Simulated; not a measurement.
Reactions of C₂H₂O₂, SMILES `O=C=CO`.

Calculated with an electronic-structure code (gas phase, PBE0-D4/def2-TZVP geometries, no zero-point term in ΔE). CBS: MP2 limit from def2 TZ/QZ plus the TZ coupled-cluster correction, frozen cores. This one scheme is used for every species, atoms too. Open shells (•) are unrestricted, without spin–orbit coupling. Spin–orbit coupling would lower the free atoms: a little for C, O. Each species was taken in one conformer, which may not be the lowest.

Question: Order these by ΔE at CCSD(T)/CBS, lowest first. (Estimate.)
A. `O=C=CO` → `O=C1CO1`
B. `O=C=CO` → 2 C• + 2 H• + 2 O•
C. `O=C=CO` + `C#N` → `N#CC=C=O` + H₂O
D. `O=C=CO` → `O=CC=O`
E. `O=C=CO` + H₂ → `C=C=O` + H₂O

Answer: E (-1.60 eV), C (-1.21 eV), D (-0.63 eV), A (-0.23 eV), B (+26.80 eV).

Largest T1 diagnostic: 0.017, for `N#CC=C=O`.

Wall times of runs on species here: PBE0-D4/def2-TZVP vibrational analysis (8 runs), 0.15 to 45 s each. They ran on 2 to 4 threads of various Arm Neoverse and Intel Xeon processors (where recorded). Some shared hosts; development build.
